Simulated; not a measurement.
The input, for the program:

```yaml
crystal:
  periodic: [false, false, false]
  atoms:
    - {symbol: Al, position_ang: [0.000000, 0.000000, -0.324600]}
    - {symbol: C, position_ang: [0.000000, 0.000000, -2.240800]}
    - {symbol: H, position_ang: [0.000000, 0.000000, 2.565400]}
basis:
  gaussian: {orbitals: 6-31G}
correlation: {active_space: {window: {electrons: 4, orbitals: 4}}}
magnetization: {spin_polarized: true, initial_magnetization: 2}
```

```sh
$ dft run in.yaml --threads 1 --pin off --events-out ev --progress --plain --max-ram 2393MiB
```

One thing in this input was set wrong on purpose, beside settings that are merely unusual. What is the gravest fault, and what does the program do?

Active space on unrestricted orbitals. How the run ends: refused.
```
Error: invalid value for `correlation.active_space`: it starts from restricted Hartree–Fock orbitals; set hamiltonian.xc: hf without magnetization.spin_polarized
```

The run behind this (3 atoms in its input) lasted 0.03 s of wall time on one thread of Arm Neoverse V1. The host was shared with other jobs. The program was a development build.
